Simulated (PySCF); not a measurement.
## Calibrating a computed vertical ionisation energy

Level of theory: ωB97X-D3(BJ)/ma-def2-TZVP single points in PySCF, grid level 2; every species was optimised with PBE0-D3(BJ)/def2-SVP. The prefix ma- adds one diffuse s and one diffuse p function on all atoms but H. ωB97X-D3(BJ) is ωB97X-V with D3(BJ) in place of VV10.

```tsv
molecule	computed / eV	measured / eV
1-ethenylaziridine, `C=CN1CC1` (C4H7N)	8.44	8.75
dimethylamine, `CNC` (C2H7N)	8.93	8.94
pyrrolidine, `C1CCNC1` (C4H9N)	8.98	8.77
pyridazine, `c1ccnnc1` (C4H4N2)	9.17	9.31
ethanamine, `CCN` (C2H7N)	9.60	9.50
N-methylmethanimine, `C=NC` (C2H5N)	9.91	?
3-butenenitrile, `C=CCC#N` (C4H5N)	10.66	10.55
```

Fit a straight line to the complete rows and predict the measured value of `C=NC` (C2H5N).

measured = 1.276 + 0.8635·computed (6 points, rms 0.15 eV, correlation 0.972). At 9.91 this gives 9.83 eV; the measured value is 9.95 eV, so the fit is off by 0.12.

Measured values: NIST Chemistry WebBook, evaluated or the median of agreeing entries.

(N-methylmethanimine) Hardware: 1 thread of Arm Neoverse V2, shared with other jobs. Command: `OMP_NUM_THREADS=1 python redox_run.py task.json out`. Structures, frequencies and single points: 2.1 min.
